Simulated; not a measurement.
## Diamond: width of the whole s-p valence band by level of theory

No measured band width is given here.

```
level (code)           value (eV)  cell (Å³/atom)
---------------------  ----------  --------------
LDA                21.32            5.67
PBE                21.47            5.67
PBEsol             21.51            5.67
revPBE             21.34            5.76
RPBE               21.55            5.67
PBE-D4             21.58            5.63
r²SCAN+rVV10       22.79            5.63
r²SCAN0            24.35            5.67
Hartree–Fock       29.29            5.67
```

Widths are read from band energies on the run's k points.  Values are at the measured cell; revPBE at the level's own equilibrium cell; PBE-D4 at the level's own relaxed cell; r²SCAN+rVV10 at the level's own equilibrium cell. Cutoffs and k meshes differ between the levels. The program's density-functional and Hartree–Fock values are scalar-relativistic unless marked +SOC, with PAW data made under PBE.

The program is a first-principles code.
